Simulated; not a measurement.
Program: an electronic-structure code.

input.yaml

```yaml
crystal:
  periodic: [false, false, false]
  atoms:
    - { symbol: S, position_ang: [-1.234756, -1.173814, -0.155418] }
    - { symbol: Si, position_ang: [0.421644, 0.096782, 0.276084] }
    - { symbol: Cl, position_ang: [-0.135475, 2.071666, 0.539009] }
    - { symbol: H, position_ang: [-1.456779, -0.650605, -1.381859] }
    - { symbol: H, position_ang: [1.418791, 0.075093, -0.826859] }
    - { symbol: H, position_ang: [0.986576, -0.419111, 1.549053] }
basis:
  gaussian: { orbitals: def2-SVP }
hamiltonian:
  xc: pbe0
  dispersion: d4
neb:
  order_check: false
  images: 5
  f_tol: 0.05
  max_iterations: 8
  initial_path: idpp
  final_atoms:
    - { symbol: S, position_ang: [-0.88034026, -0.92225928, -1.14030466] }
    - { symbol: Si, position_ang: [0.48132422, 0.13904664, 0.10950302] }
    - { symbol: Cl, position_ang: [-0.09574097, 2.0992788, 0.4318328] }
    - { symbol: H, position_ang: [-1.87351215, -0.94647395, -0.2238159] }
    - { symbol: H, position_ang: [1.77270044, 0.13151534, -0.62385585] }
```

Run as:

```bash
$ dft run input.yaml --threads 1 --pin off --max-ram 2048MiB --backend cpu --events-out ev --progress --plain --runs-dir out
```

Task: Does this input run?

Result: The program refused the input.

```
Error: invalid value for `neb.final_atoms`: lists 5 atoms but crystal.atoms has 6 — the final endpoint must contain the same atoms in the same order
```

Cost: the PBE0-D4/def2-SVP path search behind this (6 atoms in its input) lasted 0.03 s of wall time on one thread of Intel Xeon at 2.7 GHz. The host was shared, so the time is rough. The program was a development build.
